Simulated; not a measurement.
`C=COCC` → `C=COC` + `[CH2]` (triplet) at 400 K and 1 bar (formal loss of a carbene).

Program: an electronic-structure code. Geometries: PBE0-D4/def2-TZVP. ΔE: electronic, gas phase. CCSD(T)/CBS is the MP2 limit (def2-TZVPP, def2-QZVPP) plus CCSD(T) − MP2 in def2-TZVPP, frozen cores. This one scheme is used for every species. Triplets are unrestricted, without spin–orbit coupling. One conformer a species, not always the lowest.

```csv
species,CCSD(T)/CBS energy (Eh),H − E (kJ/mol),S (J/(mol·K))
`C=COCC`,-232.16557,328.1,347.8
`C=COC`,-192.89987,247.8,309.1
`[CH2]` (triplet),-39.09499,59.0,205.7
```

H − E and S are ideal-gas, rigid-rotor, harmonic terms from PBE0-D4/def2-TZVP, for one conformer and one mirror image of each species, with the whole ground term of open shells counted as degenerate. 1 Eh = 2625.50 kJ/mol, R = 8.31446 J/(mol·K).

By hand: ΔE, ΔH, ΔS and ΔG.

ΔE = (-192.89987) + (-39.09499) − (-232.16557) = 0.17071 Eh = 448.2 kJ/mol. Δ(H − E) = 247.8 + 59.0 − 328.1 = -21.3, so ΔH = 426.9 kJ/mol. ΔS = 309.1 + 205.7 − 347.8 = 167.0 J/(mol·K). ΔG = 426.9 − 400 × (167.0)/1000 = 360.1 kJ/mol.

By hand: the equilibrium constant, and the temperature at which ΔG would vanish if ΔH and ΔS stayed fixed.

log₁₀ K = −ΔG/(RT ln 10) = -47.0. ΔG = 0 at ΔH/ΔS = 2556 K, far beyond where these terms or the molecules hold.

The number of gas molecules changes by +1, which sets the sign of ΔS. A doubt of 5 kJ/mol in ΔE shifts log₁₀ K by 0.7 here. Other conformers and mirror images would add mixing entropy, several J/(mol·K) or more a flexible species. A triplet takes part, so the spin changes. These are equilibria of isolated gas molecules and say nothing of rates. Largest T1 diagnostic: 0.012 (customary marks: 0.02 for closed shells, 0.045 for open ones).

Wall-clock times of runs on species here (3 to 13 atoms): PBE0-D4/def2-TZVPP single point (3 runs), 0.5 to 3 s each; PBE0-D4/def2-TZVP relaxation (3 runs), 2.4 to 22 s each; MP2/def2-QZVPP single point (2 runs), 27 to 31 s each; PBE0-D4/def2-TZVP vibrational analysis (3 runs), 1.9 s to 2.7 min each. They ran on 2 to 4 threads of AMD EPYC 7R13 or Arm Neoverse V1 (where recorded). Some hosts were shared, so the times are rough. The program was a development build.
